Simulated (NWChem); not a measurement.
# Correlation energy of trifluoromethane (CHF₃)

```xyz
5

F      0.0778    -0.6307     1.0784
C     -0.3318     0.0262     0.0000
F      0.0778    -0.6307    -1.0784
F      0.2246     1.2314     0.0000
H     -1.4316     0.1128     0.0000
```
Charge 0, spin multiplicity 1.

All runs are NWChem calculations. Structure: optimised with PBE0/def2-SVP, a minimum by its harmonic frequencies.

Basis set: def2-SVP. Each correlation energy counts from its own Hartree-Fock reference.

| method | correlation energy (mHa) | difference from CCSD(T) |
|---|---|---|
| MP2 | -682.6 | +26.8 |
| SCS-MP2 | -657.8 | +51.6 |
| CR-CCSD[T] | -708.0 | +1.4 |
| CR-CCSD(T) | -706.8 | +2.6 |
| CCSD | -697.0 | +12.4 |
| CCSD+T(CCSD) | -710.9 | -1.5 |
| CCSD(T) | -709.4 | 0.0 |

The values span 53.1 mHa, from CCSD+T(CCSD) (lowest) to SCS-MP2 (highest). 

The correlated methods keep 4 core orbitals frozen. Coupled-cluster values serve here as a point of comparison, not as the truth.
